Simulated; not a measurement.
## Lattice constants (Å) in related cells

A. Li (bcc, Im-3m)
B. Na (bcc, Im-3m)
C. K (bcc, Im-3m)
D. Cs (bcc, Im-3m)

Plane-wave PAW calculations with the program, its PAW set soft_1. Each column's cells are at rest at that level. No structure search was made; lower ones may exist. Distinct lengths of the conventional cell; for sheets those of the run's cell.

| system | PBE | r2SCAN (own geometry) |
|---|---|---|
| A | 3.437 | 3.476 |
| B | 4.208 | 4.226 |
| C | 5.279 | 5.348 |
| D | 6.153 | 6.262 |

With PBE the first length is lowest for A and highest for D. With r2SCAN (own geometry) the first length is lowest for A and highest for D.
